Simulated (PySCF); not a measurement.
Telling isomers of C₄H₈O₂ apart by NMR

[PySCF 2.14.0 with density-fitted response routines: structure optimised with GFN2-xTB; shieldings: GIAO PBE0/pcSseg-1; rapidly exchanging positions averaged; non-relativistic; in vacuum; one conformer]

References, each an isolated molecule treated in the same way: 1H (σref 31.72) and 13C (σref 186.93) vs TMS. Where no couplings were computed, multiplicities follow the n + 1 count of equivalent neighbours, and m marks all less simple cases (inequivalent or close neighbours, rings, F or P nearby). Acid and N–H amide carbonyl carbons lie up to 10 ppm further downfield in solution (hydrogen bonding). Shifts are as computed. Against solution values, carbons near 30 ppm lie about +3 ppm off and those near 130 ppm about +5 ppm. Of 1211 compounds with measured shifts, 218 miss one by over three times the rms of a fit or turn the order of signals round; such compounds aren't used in these exercises. OH and NH positions are gas-phase values without hydrogen bonding to other molecules.

(1) Tabulate the signals of `C1COCCO1`, `CC(C)C(=O)O`, `CCC(=O)OC` and their relative energies.

(2) What is the quickest way to tell C1COCCO1 from CC(C)C(=O)O?

(3) What is the quickest way to tell CC(C)C(=O)O from CCC(=O)OC?

(4) What is the quickest way to tell C1COCCO1 from CCC(=O)OC?

Answers

(1) 
```tsv
SMILES	carbon types	δC	δH	E rel. (kcal/mol)
C1COCCO1	4×CH2	71.2	3.71 (s, 8H)	36.3
CC(C)C(=O)O	1×C 1×CH 2×CH3	182.5, 36.4, 21.7	5.97 (br s, 1H), 2.56 (sept, 1H), 1.25 (d, 6H)	0.0
CCC(=O)OC	1×C 1×CH2 2×CH3	181.2, 53.6, 30.3, 10.6	3.85 (s, 3H), 2.34 (q, 2H), 1.12 (t, 3H)	8.7
```

Energies are electronic energies at PBE0/pcSseg-1 on these geometries, without zero-point or thermal terms, each for the one conformer computed, which needn't be the lowest.

(2) Count the carbon signals: 1 against 3. The first has an sp3 CH2 bonded to O at 71.2 ppm, the second a carboxylic acid carbon (C) at 182.5 ppm. In the proton spectra the most deshielded non-exchanging signals are 3.71 (s, 8H) and 2.56 (sept, 1H).

(3) Count the carbon signals: 3 against 4. The first has an sp3 CH α to a carbonyl at 36.4 ppm, the second an sp3 CH2 α to a carbonyl at 30.3 ppm. Their most deshielded carbons lie at 182.5 and 181.2 ppm. In the proton spectra the most deshielded non-exchanging signals are 2.56 (sept, 1H) and 3.85 (s, 3H).

(4) Count the carbon signals: 1 against 4. The first has an sp3 CH2 bonded to O at 71.2 ppm, the second an ester carbonyl carbon (C) at 181.2 ppm.

Cost: 3 timed runs behind this (PBE0/pcSseg-1 NMR shielding; inputs of 14 atoms) needed 8.8 to 19 s of wall time each, on one thread (processor not recorded).
